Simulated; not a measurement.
C3H5FO can be A, `FC1COC1`, or B, `OC1(F)CC1`.

Computed with an electronic-structure code on PBE0-D4/def2-TZVP structures; ΔE is electronic, products minus reactants. CCSD(T)/CBS is the MP2 limit (def2-TZVPP, def2-QZVPP) plus CCSD(T) − MP2 in def2-TZVPP, frozen cores. Functionals use def2-TZVPP. B3LYP here is the variant with VWN-RPA as its local correlation; programs differ in this. One conformer a species, not always the lowest.

A:

Z-matrix (Å, degrees):
```
C
C 1 1.524
F 1 1.371 2 115.8
C 1 1.524 2 84.9 3 116.3
H 1 1.091 2 115.6 3 -127.7
O 2 1.435 1 90.9 3 -125.9
H 2 1.096 1 112.3 3 -11.2
H 2 1.093 1 117.7 3 118.2
H 4 1.096 1 112.3 2 -105.1
H 4 1.093 1 117.7 2 125.5
```

B:

Z-matrix (Å, degrees):
```
C
F 1 1.368
C 1 1.470 2 117.0
O 1 1.361 2 112.0 3 142.2
C 1 1.481 2 116.1 3 -70.7
H 3 1.082 1 117.4 2 145.5
H 3 1.082 1 117.3 2 -0.0
H 4 0.963 1 108.6 2 72.6
H 5 1.083 1 117.8 2 -144.8
H 5 1.082 1 117.7 2 1.9
```

Q: Which is lower in electronic energy at CCSD(T)/CBS, and by how much? (An estimate is asked.)

A: Computed: B, by 40.3 kJ/mol.

Q: Give E(B) − E(A) in kJ/mol with r2SCAN-D4, ωB97M-V, CCSD(T)/def2-TZVPP, MP2/def2-TZVPP, B3LYP-D4, PBE0-D4, PBE-D4. (Estimate.)

A: The calculation gave: r2SCAN-D4 -49.5, ωB97M-V -43.4, CCSD(T)/def2-TZVPP -38.9, MP2/def2-TZVPP -47.6, B3LYP-D4 -39.2, PBE0-D4 -45.2, PBE-D4 -43.5. None reverses the order clearly.

Largest T1 diagnostic: 0.011.

In def2-TZVPP, CCSD(T) changes the Hartree–Fock value by −4.8 kJ/mol (the triples alone add −0.4 kJ/mol) and MP2 changes it by −13.5 kJ/mol.

Wall times of runs on species here (10 atoms): PBE-D4/def2-TZVPP single point (2 runs), 1.5 to 1.6 s each; B3LYP-D4/def2-TZVPP single point (2 runs), 2.4 s each; MP2/def2-QZVPP single point (2 runs), 13 s each; CCSD(T)/def2-TZVPP single point (2 runs), 75 to 78 s each. They ran on 4 threads of Arm Neoverse V2. The hosts were shared, so the times are rough. The program was a development build.
